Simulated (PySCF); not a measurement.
H$_{3}$Si, charge +1, singlet, geometry from GFN2-xTB (a state made from the parent by changing its charge).

Here is a job for PySCF.
```python
from pyscf import gto, scf, mp

mol = gto.M(
    atom='''
Si    0.00000000   -0.00000000   -0.00000000
H    -0.00225122    1.46487536   -0.01035909
H     1.26905148   -0.73079251   -0.03772063
H    -1.26680026   -0.73408285    0.04807972
''',
    basis='def2-svp',
    charge=1,
    verbose=4,
)

mf = scf.RHF(mol)
mf.kernel()

pt = mp.MP2(mf)
pt.kernel()
print('E(MP2) = %.10f' % pt.e_tot)
mf.analyze()
```

**Question.** Estimate the nuclear repulsion energy that MP2/def2-SVP (PySCF) returns for this input.

**Answer.** 15.7975 Eh

**Question.** Estimate the SCF-reference HOMO energy that MP2/def2-SVP returns for this input.

**Answer.** -21.13 eV

**Question.** What is the computed SCF-reference HOMO-LUMO gap (MP2/def2-SVP)?

**Answer.** 14.43 eV

**Question.** Predict the MP2 correlation energy from MP2/def2-SVP.

**Answer.** -0.0929 Eh

**Question.** What is the computed total energy (MP2/def2-SVP)?

**Answer.** -290.347495 Ha
